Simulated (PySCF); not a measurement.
Geometries of 5 isomers of C5H7F, from PBE0-D3(BJ)/def2-SVP geometry optimisation, gas phase (PySCF). One conformer each, no zero-point energy, no frequencies.

Question: Which is lowest in electronic energy at this level?
A.
```xyz
13
angstrom
C     -2.302    0.221    0.413
C     -0.959    0.487   -0.176
C      0.166   -0.187    0.116
C      1.462    0.094   -0.469
C      2.569   -0.589   -0.163
F      3.747   -0.311   -0.714
H     -3.051    0.021   -0.372
H     -2.284   -0.640    1.097
H     -2.670    1.096    0.976
H     -0.896    1.304   -0.906
H      0.117   -1.008    0.844
H      1.545    0.906   -1.199
H      2.616   -1.419    0.549
```
B.
```xyz
13
angstrom
C      1.992    0.091   -0.170
C      0.630    0.639   -0.138
C     -0.243    1.559    0.140
C     -0.783    0.337   -0.547
C     -1.585   -0.693    0.195
F     -1.217   -1.964   -0.197
H      2.012   -0.904    0.301
H      2.318   -0.049   -1.213
H      2.712    0.748    0.340
H     -0.493    2.542    0.532
H     -1.041    0.391   -1.620
H     -2.666   -0.580    0.003
H     -1.409   -0.599    1.282
```
C.
```xyz
13
angstrom
F      3.003    1.027    0.367
C      1.698    0.754    0.335
C      1.221   -0.344   -0.245
C     -0.209   -0.729   -0.340
C     -1.284    0.284   -0.654
C     -1.218   -0.327    0.706
H      1.101    1.527    0.831
H      1.954   -1.019   -0.697
H     -0.359   -1.719   -0.779
H     -0.957    1.321   -0.774
H     -2.096   -0.012   -1.324
H     -1.980   -1.057    0.989
H     -0.856    0.285    1.537
```
D.
```xyz
13
angstrom
C      1.857    0.399   -0.694
C      1.044   -0.521   -0.156
C     -0.359   -0.326    0.209
C     -1.089   -1.323    0.730
C     -0.962    1.030   -0.015
F     -2.271    1.077    0.378
H      1.532    1.418   -0.920
H      2.896    0.158   -0.932
H      1.439   -1.523    0.043
H     -2.136   -1.170    0.998
H     -0.651   -2.311    0.895
H     -0.904    1.299   -1.085
H     -0.396    1.792    0.551
```
E.
```xyz
13
angstrom
C      2.413    0.680    0.299
C      1.220    0.476    0.295
C     -0.227    0.214    0.276
C     -0.828    0.617   -1.062
C     -0.515   -1.236    0.633
F     -0.822    1.006    1.252
H      3.472    0.863    0.306
H     -0.637    1.682   -1.254
H     -0.391    0.027   -1.879
H     -1.915    0.449   -1.038
H     -1.603   -1.398    0.650
H     -0.062   -1.915   -0.103
H     -0.105   -1.466    1.625
```

Answer: A. That is `C/C=C/C=C/F`, 5.0 kcal/mol below the next.

```json
{"SMILES": "C/C=C/C=C/F", "atoms numbered as above": "[CH3:1]/[CH:2]=[CH:3]/[CH:4]=[CH:5]/[F:6]", "E (Eh)": "-294.00113", "relative (kcal/mol)": "0.0", "relative (kJ/mol)": "0.0", "dipole (D)": "1.62"}
{"SMILES": "C=CC(=C)CF", "atoms numbered as above": "[CH2:1]=[CH:2][C:3](=[CH2:4])[CH2:5][F:6]", "E (Eh)": "-293.99310", "relative (kcal/mol)": "5.0", "relative (kJ/mol)": "21.1", "dipole (D)": "1.49"}
{"SMILES": "F/C=C/C1CC1", "atoms numbered as above": "[F:1]/[CH:2]=[CH:3]/[CH:4]1[CH2:5][CH2:6]1", "E (Eh)": "-293.98553", "relative (kcal/mol)": "9.8", "relative (kJ/mol)": "41.0", "dipole (D)": "1.72"}
{"SMILES": "C#CC(C)(C)F", "atoms numbered as above": "[CH:1]#[C:2][C:3]([CH3:4])([CH3:5])[F:6]", "E (Eh)": "-293.97044", "relative (kcal/mol)": "19.3", "relative (kJ/mol)": "80.6", "dipole (D)": "1.83"}
{"SMILES": "CC1=C[C@@H]1CF", "atoms numbered as above": "[CH3:1][C:2]1=[CH:3][C@@H:4]1[CH2:5][F:6]", "E (Eh)": "-293.95555", "relative (kcal/mol)": "28.6", "relative (kJ/mol)": "119.7", "dipole (D)": "1.90"}
```

As drawn, the highest has a three-membered ring, which the lowest lacks.

Cost: 5 timed runs behind this (PBE0-D3(BJ)/def2-SVP geometry optimisation; inputs of 13 atoms) took 21 to 52 s of wall time each (median 42 s), on one thread of various Arm Neoverse and Intel Xeon processors (where recorded). Some hosts were shared with other jobs, which can slow a run.
